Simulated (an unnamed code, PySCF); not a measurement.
Species: CH2O, net charge 0, triplet state. SMILES of the parent species: C=O
Coordinates optimised at B3LYP-D3(BJ)/def2-TZVP (unnamed code):
```xyz
4

C     -0.5529     0.1193    -0.1902
O      0.6832    -0.1434     0.1204
H     -1.2581    -0.6873     0.0574
H     -0.8900     1.1188     0.1203
```
Charge 0, spin multiplicity 3.

Dipole moments at this geometry, in debye (magnitudes).

```
level                program  dipole (D)
-------------------  -------  ----------
HF/def2-TZVPD          PySCF        1.37
revPBE/def2-TZVPD    unnamed         ___
MN15/def2-TZVPD        PySCF        1.45
wB97M-V/def2-TZVPD   unnamed        1.41
wB97X-V/def2-TZVPD   unnamed        1.43
CCSD(T)/aug-cc-pVDZ  unnamed         ___
```

Q: Some entries are withheld; supply them.

A: 
- revPBE/def2-TZVPD, dipole (D): 1.43
- CCSD(T)/aug-cc-pVDZ, dipole (D): 1.37
